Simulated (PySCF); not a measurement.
Isomers of C5H10S.

All values: CAM-B3LYP/def2-SVPD (PySCF) at PBE0-D3(BJ)/def2-SVP geometries, gas phase, one conformer each. Core orbitals are frozen in the response; Δα² is half the sum of the squared differences of the principal polarisabilities.

Problem. Rank by dipole moment, lowest first.
A. `[SH:1][CH:2]1[CH2:3][CH2:4][CH2:5][CH2:6]1` with H–S1–C2–C3 -58°, S1–C2–C3–C4 83°, C2–C3–C4–C5 24°, C3–C4–C5–C6 0°, C4–C5–C6–C2 -25°
B. `[CH3:1][CH2:2][CH2:3][C:4]([CH3:5])=[S:6]` with C1–C2–C3–C4 -177°, C2–C3–C4–C5 -75°
C. `[CH3:1][CH2:2]/[CH:3]=[CH:4]\[S:5][CH3:6]` with C1–C2–C3–C4 -129°, C3–C4–S5–C6 153°
D. `[CH3:1][CH2:2][C@@H:3]1[CH2:4][C@@H:5]1[SH:6]` with C1–C2–C3–C4 -83°, C4–C5–S6–H -146°
E. `[CH3:1][C@@H:2]1[CH2:3][CH2:4][CH2:5][S:6]1` with C1–C2–C3–C4 -160°, C2–C3–C4–C5 50°, C3–C4–C5–S6 -38°, C4–C5–S6–C2 14°

Solution. C (1.19 D), D (1.59 D), A (1.91 D), E (2.09 D), B (3.07 D).

Problem. Rank by polarisability anisotropy Δα, lowest first.
A. `[CH2:1]1[CH2:2][CH2:3][S:4][CH2:5][CH2:6]1` with C6–C1–C2–C3 -58°, C1–C2–C3–S4 60°, C2–C3–S4–C5 -55°, C3–S4–C5–C6 55°
B. `[CH3:1][CH2:2][CH2:3][C:4]([CH3:5])=[S:6]` with C1–C2–C3–C4 -177°, C2–C3–C4–C5 -75°
C. `[CH3:1][CH2:2]/[CH:3]=[CH:4]\[S:5][CH3:6]` with C1–C2–C3–C4 -129°, C3–C4–S5–C6 153°
D. `[CH3:1][CH2:2][C@@H:3]1[CH2:4][C@@H:5]1[SH:6]` with C1–C2–C3–C4 -83°, C4–C5–S6–H -146°
E. `[SH:1][CH:2]1[CH2:3][CH2:4][CH2:5][CH2:6]1` with H–S1–C2–C3 -58°, S1–C2–C3–C4 83°, C2–C3–C4–C5 24°, C3–C4–C5–C6 0°, C4–C5–C6–C2 -25°
F. `[CH3:1][CH2:2][S:3][CH:4]1[CH2:5][CH2:6]1` with C1–C2–S3–C4 68°, C2–S3–C4–C5 71°

Solution. E (1.64 Å³), A (2.19 Å³), D (3.00 Å³), F (3.49 Å³), B (4.66 Å³), C (7.09 Å³).

Problem. Rank by vertical ionisation energy (ΔSCF), highest first.
A. `[CH3:1][CH2:2]/[CH:3]=[CH:4]\[S:5][CH3:6]` with C1–C2–C3–C4 -129°, C3–C4–S5–C6 153°
B. `[CH3:1][CH2:2][C@@H:3]1[CH2:4][C@@H:5]1[SH:6]` with C1–C2–C3–C4 -83°, C4–C5–S6–H -146°
C. `[CH2:1]1[CH2:2][CH2:3][S:4][CH2:5][CH2:6]1` with C6–C1–C2–C3 -58°, C1–C2–C3–S4 60°, C2–C3–S4–C5 -55°, C3–S4–C5–C6 55°

Solution. B (9.00 eV), C (8.42 eV), A (8.04 eV).

All values together:

```
            SMILES  μ (D)  HOMO (eV)  LUMO (eV)  α (Å³)  Δα (Å³)  ΔSCF removal energy (eV)
         CC/C=C\SC   1.19      -7.29       1.10   12.90     7.09                      8.04
           C=CSCCC   1.29      -7.46       1.15   12.33     3.80                         –
          CCC1CSC1   2.21      -7.62       0.94   11.72     3.31                         –
CC[C@@H]1C[C@@H]1S   1.59      -8.09       1.14   11.82     3.00                      9.00
         CCCC(C)=S   3.07      -7.62      -0.82   12.54     4.66                         –
          SC1CCCC1   1.91      -8.07       1.04   11.50     1.64                      9.01
          CCSC1CC1   1.71      -7.67       1.30   11.91     3.49                         –
          C1CCSCC1   1.91      -7.57       1.34   11.58     2.19                      8.42
CS[C@@H]1C[C@@H]1C   1.65      -7.58       1.23   11.82     2.88                      8.41
     C[C@@H]1CCCS1   2.09      -7.50       1.30   11.67     2.71                      8.33
```

Conformers: `[CH3:1][CH2:2]/[CH:3]=[CH:4]\[S:5][CH3:6]` with C1–C2–C3–C4 -129°, C3–C4–S5–C6 153°; `[CH2:1]=[CH:2][S:3][CH2:4][CH2:5][CH3:6]` with C1–C2–S3–C4 3°, C2–S3–C4–C5 78°, S3–C4–C5–C6 65°; `[CH3:1][CH2:2][CH:3]1[CH2:4][S:5][CH2:6]1` with C1–C2–C3–C4 -177°, C2–C3–C4–S5 143°, C3–C4–S5–C6 -16°, C4–S5–C6–C3 16°, C2–C3–C6–S5 -143°; `[CH3:1][CH2:2][C@@H:3]1[CH2:4][C@@H:5]1[SH:6]` with C1–C2–C3–C4 -83°, C4–C5–S6–H -146°; `[CH3:1][CH2:2][CH2:3][C:4]([CH3:5])=[S:6]` with C1–C2–C3–C4 -177°, C2–C3–C4–C5 -75°; `[SH:1][CH:2]1[CH2:3][CH2:4][CH2:5][CH2:6]1` with H–S1–C2–C3 -58°, S1–C2–C3–C4 83°, C2–C3–C4–C5 24°, C3–C4–C5–C6 0°, C4–C5–C6–C2 -25°; `[CH3:1][CH2:2][S:3][CH:4]1[CH2:5][CH2:6]1` with C1–C2–S3–C4 68°, C2–S3–C4–C5 71°; `[CH2:1]1[CH2:2][CH2:3][S:4][CH2:5][CH2:6]1` with C6–C1–C2–C3 -58°, C1–C2–C3–S4 60°, C2–C3–S4–C5 -55°, C3–S4–C5–C6 55°; `[CH3:1][S:2][C@@H:3]1[CH2:4][C@@H:5]1[CH3:6]` with C1–S2–C3–C4 151°; `[CH3:1][C@@H:2]1[CH2:3][CH2:4][CH2:5][S:6]1` with C1–C2–C3–C4 -160°, C2–C3–C4–C5 50°, C3–C4–C5–S6 -38°, C4–C5–S6–C2 14°.

A dash marks a removal energy that wasn't run or isn't settled.

Problem. By how much does the ΔSCF value exceed −ε(HOMO) over the species that have both?

Solution. By 0.76 to 0.94 eV, 0.85 eV on average, over 6 species.

Run times: 10 timed runs behind this (TDDFT CAM-B3LYP/def2-SVPD; inputs of 16 atoms) took 35 to 94 s of wall time each (median 60 s), on one thread of various Arm Neoverse and Intel Xeon processors (where recorded). Some hosts were shared with other jobs.
